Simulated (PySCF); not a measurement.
C3H8N (doublet state).
Atom-mapped SMILES: `[CH3:1][CH2:2][CH:3][NH2:4]` (hydrogens: H5, H6, H7 on C1; H8, H9 on C2; H10 on C3; H11, H12 on N4)

Structure optimised with GFN2-xTB, isolated species. This method treats the open shell by occupation alone, without spin polarisation.

Question: Give the optimised bond lengths and angles.

Answer: 
```
               bond  length (Å)   order
              C1–C2       1.544  single
              C2–C3       1.481  single
              C3–N4       1.394  single
C1–H5, C1–H6, C1–H7       1.088  single
       C2–H8, C2–H9       1.093  single
             C3–H10       1.074  single
     N4–H11, N4–H12       1.011  single
```

Bonds in one row agree within 0.01 Å and their mean is given. Orders are formal, as drawn. A selection of angles:
```
     angle  degrees
  C2–C1–H5    110.2
  C2–C1–H7    110.5
  H5–C1–H6    108.7
  H5–C1–H7    108.4
  C1–C2–C3    112.8
  C1–C2–H8    108.3
  C3–C2–H8    109.6
  H8–C2–H9    108.0
  C2–C3–N4    120.7
 C2–C3–H10    121.2
 N4–C3–H10    117.0
 C3–N4–H11    115.6
 C3–N4–H12    113.9
H11–N4–H12    112.6
```

Torsions: C1–C2–C3–N4 87° (synclinal). The mirror-image conformer, all signs reversed, is as good.

The 2 C–C bonds span 1.481 Å (C2–C3, drawn single) to 1.544 Å (C1–C2, drawn single), a spread of 0.063 Å. C3 (carbon bonded to C, N and H) is almost planar (angles 121.2°, 120.7° and 117.0°, sum 358.8°, 0.08 Å off the plane of its three neighbours). Of the pairs four or more bonds apart, H9···H12 is among the closest relative to their van der Waals radii: 2.42 Å, 101 % of the sum of Bondi's values. N4 (nitrogen bonded to C and 2 H) is pyramidal (angles 115.6°, 113.9° and 112.6°, sum 342.1°, 0.28 Å off the plane of its three neighbours).

Point group: C1 (no symmetry element, even within 0.4 Å). Not checked by GFN2-xTB frequencies. Torsions: C1–C2–C3–N4 87°, C2–C3–N4–H -143° and -11°.

These are computed values.

The calculation behind this (12 atoms in its input) took 16 s of wall time on one thread (processor not recorded).
